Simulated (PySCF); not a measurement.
# doublet [SiO2]+ at 6 levels

Wanted: a comparison of 6 runs (UHF/STO-3G, U-wB97M-V/cc-pVTZ, UBLYP/cc-pVTZ, UCAM-B3LYP/cc-pVTZ, UPBE/cc-pVTZ, UPBE0/cc-pVTZ) of doublet [SiO2]+. Input form: a Python script.

Program for the calculation: PySCF 2.14.0.

4 further runs of the same task are left out: 4 set aside as unsound or not needed.

## (1) The structure to begin with

[SiO2]+ has 3 atoms, charge +1, and is taken as a doublet. SMILES of the parent species: `O=[Si]=O`. Geometry: relaxed at GFN2-xTB. That shape belongs to the parent species and isn't relaxed for this state.

Bond lengths: O1–Si2 1.491 Å, Si2–O3 1.491 Å. Angles: O1–Si2–O3 179.9°.

## (2) A single-point energy at UHF/STO-3G (run 1)

run.py

```python
from pyscf import gto

mol = gto.M(
    atom=[
    ('O', (0.691230, 1.217290, 0.513740)),
    ('Si', (-0.000730, 0.000440, -0.000160)),
    ('O', (-0.690510, -1.217740, -0.513580)),
],
    basis='sto-3g',
    charge=1,
    verbose=3,
    spin=1,
    max_memory=1860,
)

mf = mol.UHF()
mf.conv_tol = 1e-10
mf.kernel()
if not mf.converged:
    mf = mf.newton().run(mf.mo_coeff, mf.mo_occ)

e_final = mf.e_tot
print('E(%s) = %.9f' % ('HF', e_final))
```

Launch:

```sh
$ OMP_NUM_THREADS=1 python run.py
```

The log of the run:

```text
converged SCF energy = -432.949038934861  <S^2> = 1.2025013  2S+1 = 2.4103952
E(HF) = -432.949038935
```

Wall time 0.6 s (1 thread of Arm Neoverse V2, shared host); peak memory 0.12 GiB.

## (3) A single-point energy at U-wB97M-V/cc-pVTZ (run 2)

geometry.xyz

```xyz
3
O2Si
O      0.691230     1.217290     0.513740
Si    -0.000730     0.000440    -0.000160
O     -0.690510    -1.217740    -0.513580
```

run.py

```python
from pyscf import gto, dft

mol = gto.M(
    atom='geometry.xyz',
    charge=1,
    basis='cc-pvtz',
    max_memory=1860,
    verbose=3,
    spin=1,
)

ks = dft.UKS(mol, xc='wb97m-v')
ks.grids.level = 5
ks.conv_tol = 1e-10
ks.nlcgrids.level = 1
ks.kernel()
if not ks.converged:
    ks = ks.newton().run(ks.mo_coeff, ks.mo_occ)

e_final = ks.e_tot
print(f'total energy: {e_final:.8f} hartree')
```

Launch:

```sh
$ OMP_NUM_THREADS=1 python run.py
```

The log of the run:

```text
converged SCF energy = -439.496643927815  <S^2> = 0.79849158  2S+1 = 2.0479176
total energy: -439.49664393 hartree
```

It took 73 s on 1 thread of Arm Neoverse V2, shared host; peak memory 0.52 GiB.

## (4) The energy at UBLYP/cc-pVTZ (run 3)

job.py

```python
from pyscf import gto, dft

mol = gto.Mole()
mol.atom = [
    ('O', (0.691230, 1.217290, 0.513740)),
    ('Si', (-0.000730, 0.000440, -0.000160)),
    ('O', (-0.690510, -1.217740, -0.513580)),
]
mol.charge = 1
mol.basis = 'cc-pvtz'
mol.spin = 1
mol.max_memory = 1860
mol.verbose = 3
mol.build()

mf = dft.UKS(mol, xc='blyp')
mf.conv_tol = 1e-10
mf.grids.level = 5
mf.kernel()
if not mf.converged:
    mf = mf.newton().run(mf.mo_coeff, mf.mo_occ)

etot = mf.e_tot
print('E = %.10f Eh' % etot)
```

Launch:

```sh
$ OMP_NUM_THREADS=1 python job.py
```

The log of the run:

```text
SCF not converged.
SCF energy = -439.569281658185 after 50 cycles  <S^2> = 0.76190135  2S+1 = 2.0118662
converged SCF energy = -439.569281659579  <S^2> = 0.76190135  2S+1 = 2.0118662
E = -439.5692816596 Eh
```

Wall time 24 s (1 thread of Arm Neoverse V2, shared host); peak memory 0.6 GiB.

Runs 4 to 5 aren't shown in full; the table further down has their settings and results.

## (5) The energy at UPBE0/cc-pVTZ (run 6)

calc.py

```python
from pyscf import gto, dft

mol = gto.M(
    atom='''
O      1.306235     2.300345     0.970828
Si    -0.001380     0.000831    -0.000302
O     -1.304875    -2.301195    -0.970526
''',
    verbose=3,
    basis='cc-pvtz',
    unit='bohr',
    max_memory=1860,
    spin=1,
    charge=1,
)

calc0 = dft.UKS(mol, xc='pbe0')
calc0.grids.level = 5
calc0.conv_tol = 1e-10
calc0.kernel()
if not calc0.converged:
    calc0 = calc0.newton().run(calc0.mo_coeff, calc0.mo_occ)

energy = calc0.e_tot
print(f'total energy: {energy:.8f} hartree')
```

Launch:

```sh
$ OMP_NUM_THREADS=1 python calc.py
```

The log of the run:

```text
converged SCF energy = -439.269398170865  <S^2> = 0.79609542  2S+1 = 2.0455761
total energy: -439.26939817 hartree
```

It took 17 s on 1 thread of Arm Neoverse V2, shared host; peak memory 0.47 GiB.

## (6) Overview of the runs

```tsv
run	level	integration grid	nlc grid	energy (Eh)	HOMO energy (eV)	LUMO energy (eV)	⟨S²⟩	wall time
1	UHF/STO-3G	–	–	-432.949039	-17.41	-2.64	1.203	0.6 s
2	U-wB97M-V/cc-pVTZ	5	1	-439.496644	-19.84	-13.12	0.798	73 s
3	UBLYP/cc-pVTZ	5	–	-439.569282	-16.46	-16.14	0.762	24 s
4	UCAM-B3LYP/cc-pVTZ	5	–	-439.506646	-19.05	-14.09	0.801	29 s
5	UPBE/cc-pVTZ	5	–	-439.269563	-16.58	-16.28	0.762	16 s
6	UPBE0/cc-pVTZ	5	–	-439.269398	-17.85	-15.09	0.796	17 s
```

## (7) What came out

| quantity | value |
| --- | --- |
| run 6: total energy | -439.26940 Eh |
| run 6: HOMO energy (highest over α and β) | -17.85 eV |
| run 6: LUMO energy (lowest over α and β) | -15.09 eV |
| run 6: ⟨S²⟩ | 0.796 |

In words: Totals of different functionals can't be ranked against each other. In run 1 the basis is minimal, so the values are rough. Spin contamination of the reference: run 1 ⟨S²⟩ = 1.20. All runs together took 2.7 min, the longest 73 s.
